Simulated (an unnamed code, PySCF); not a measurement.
Wanted: the gas-phase enthalpy of formation of CC(C)CO at 298 K. Reaction (SMILES): CC(C)CO + 3 C (CH4) -> 3 CC (C2H6) + CO (CH4O); bond separation energy.

Geometries: B3LYP-D3(BJ)/def2-TZVP minima from the unnamed code, one conformer each, not searched for the lowest. Correlated levels leave the core frozen unless marked. Open shells are spin-unrestricted. Spin-orbit coupling is left out. No relativistic terms. Basis-set limits of correlation are two-point, X^-3; Hartree-Fock from the larger set. The bracket is a focal-point correction in the basis named. Thermal terms are rigid-rotor harmonic-oscillator values from B3LYP-D3(BJ) frequencies (unnamed code or PySCF) at 298.15 K and 1 atm. 1 Eh = 627.5095 kcal/mol. PBE is always shown; the other two functionals were drawn at random. The atomisation route leaves out scalar relativity and anharmonic zero-point terms, the atoms' spin-orbit terms, and in the frozen-core level the core correlation. Atomic data: G2/97 table in ASE.

Tabulated enthalpies of formation of the partners: C (CH4) -17.8 kcal/mol, ATcT 1.112; CC (C2H6) -20.0 kcal/mol, ATcT 1.112; CO (CH4O) -48.0 kcal/mol, ATcT 1.112. G2/97 and CRC values are older and not checked against later work.

```json
[
 {"level": "PBE/def2-TZVPD (unnamed code)", "computed ΔH of the reaction (kcal/mol)": "9.5", "ΔHf by atomisation and measured atoms (kcal/mol)": "-83.1"},
 {"level": "r2SCAN-D4/def2-TZVPD (unnamed code + dftd4)", "computed ΔH of the reaction (kcal/mol)": "12.5", "ΔHf by atomisation and measured atoms (kcal/mol)": "-65.6"},
 {"level": "PBE0-D4/def2-TZVPD (unnamed code + dftd4)", "computed ΔH of the reaction (kcal/mol)": "11.0", "ΔHf by atomisation and measured atoms (kcal/mol)": "-70.3"},
 {"level": "RI-MP2/CBS(cc-pVTZ,cc-pVQZ)+[CCSD(T)-MP2]/cc-pVTZ (unnamed code)", "computed ΔH of the reaction (kcal/mol)": "12.8", "ΔHf by atomisation and measured atoms (kcal/mol)": "-67.8"}
]
```

**Question.** Derive ΔHf from the reaction at each level, and compare how far the levels part by the two routes.

**Answer.** 
The partners sum to -54.6 kcal/mol (products minus other reactants), so ΔHf = (-54.6 - ΔH):
- PBE/def2-TZVPD: -64.1; errors +3.7 by the reaction, -15.3 by atomisation
- r2SCAN-D4/def2-TZVPD: -67.1; errors +0.7 by the reaction, +2.2 by atomisation
- PBE0-D4/def2-TZVPD: -65.6; errors +2.2 by the reaction, -2.5 by atomisation
- RI-MP2/CBS(cc-pVTZ,cc-pVQZ)+[CCSD(T)-MP2]/cc-pVTZ: -67.4; errors +0.4 by the reaction, +0.0 by atomisation
All levels span 3.3 kcal/mol by the reaction and 17.5 by atomisation; without PBE they span 1.8 and 4.7. The errors are against the measured -67.8 kcal/mol (CRC Handbook).
